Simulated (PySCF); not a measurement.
Highest orbital energy against ionisation energy along the alkaline earths

Calculated with PySCF 2.14, no spin-orbit coupling. Each cell gives −ε(HOMO) / ΔSCF in eV; NIST values include spin-orbit coupling, (s) semi-empirical, (t) theoretical.

| species | UHF | LDA | PBE | PBE0 | r2SCAN | NIST (lowest levels) |
| --- | --- | --- | --- | --- | --- | --- |
| Be (ANO-RCC-VTZP, spin-free X2C) | 8.389 / 8.039 | 5.559 / 9.017 | 5.584 / 8.995 | 6.478 / 8.972 | 5.740 / 8.799 | 9.323 |
| Mg (ANO-RCC-VTZP, spin-free X2C) | 6.879 / 6.621 | 4.755 / 7.731 | 4.697 / 7.630 | 5.430 / 7.561 | 4.823 / 7.396 | 7.646 |
| Ca (ANO-RCC-VTZP, spin-free X2C) | 5.339 / 5.138 | 3.860 / 6.244 | 3.763 / 6.102 | 4.329 / 6.023 | 3.831 / 5.832 | 6.113 |
| Sr (ANO-RCC-VTZP, spin-free X2C) | 4.921 / 4.742 | 3.634 / 5.866 | 3.522 / 5.700 | 4.047 / 5.615 | 3.585 / 5.428 | 5.695 |
| Ba (ANO-RCC-VTZP, spin-free X2C) | 4.437 / 4.319 | 3.402 / 5.460 | 3.272 / 5.283 | 3.731 / 5.197 | 3.278 / 5.003 | 5.212 |
| Ra (ANO-RCC-VTZP, spin-free X2C) | 4.494 / 4.329 | 3.403 / 5.471 | 3.270 / 5.275 | 3.751 / 5.187 | 3.329 / 4.988 | 5.278 |

How far is −ε(HOMO) from ΔSCF on average for each method, and why?

UHF 0.21 eV; LDA -2.53 eV; PBE -2.48 eV; PBE0 -1.80 eV; r2SCAN -2.14 eV. Hartree-Fock orbital energies lack relaxation and so exceed the ΔSCF value; semilocal functionals have convex E(N) from self-interaction, so their HOMO lies far too high; exact exchange moves hybrids part of the way back.
